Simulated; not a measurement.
Breaking the Si1–H2 bond in H3Si (SMILES [SiH3]) (multiplicity 2 held, fragments rigid). Energies count from the point at 1.483 Å.
Geometry at that point (charge 0, multiplicity 2):
```tsv
atom	x (Å)	y (Å)	z (Å)
Si	-0.0004	0.0000	0.0803
H	-0.5743	1.2882	-0.3781
H	1.4056	-0.1454	-0.3678
H	-0.8258	-1.1433	-0.3782
```

U- levels take the lowest unrestricted solution at each point, which mixes spins at long bonds. Active spaces are followed from a long bond inwards. Curves can end on different states.

Cores are frozen in the correlated methods.

Codes used: unnamed code (Gaussian orbitals). Each number belongs to the level named beside it.

U-PBE/cc-pV(T+d)Z gives 3.476 eV for the energy at R = 4.745 Å.

Q: How do the other levels lie against it? Give each less PBE: U-r2SCAN/cc-pV(T+d)Z, U-wB97X-V/cc-pV(T+d)Z, U-MP2/cc-pV(T+d)Z, U-CCSD(T)/cc-pV(T+d)Z, SC-NEVPT2 on CASSCF(3,3)/cc-pV(T+d)Z, FIC-MRCISD+Q on CASSCF(3,3)/cc-pV(T+d)Z.

A: U-r2SCAN/cc-pV(T+d)Z 0.147; U-wB97X-V/cc-pV(T+d)Z 0.023; U-MP2/cc-pV(T+d)Z 0.090; U-CCSD(T)/cc-pV(T+d)Z -0.054; SC-NEVPT2 on CASSCF(3,3)/cc-pV(T+d)Z -0.174; FIC-MRCISD+Q on CASSCF(3,3)/cc-pV(T+d)Z -0.082 eV. 3 of 6 lie above PBE; the widest gap is to SC-NEVPT2 on CASSCF(3,3)/cc-pV(T+d)Z.

Doubts at one or more of the structures used: a spin-contaminated determinant (U-PBE/cc-pV(T+d)Z, U-r2SCAN/cc-pV(T+d)Z, U-MP2/cc-pV(T+d)Z, U-CCSD(T)/cc-pV(T+d)Z); T1 above 0.05 (U-CCSD(T)/cc-pV(T+d)Z).

The program is a first-principles code.
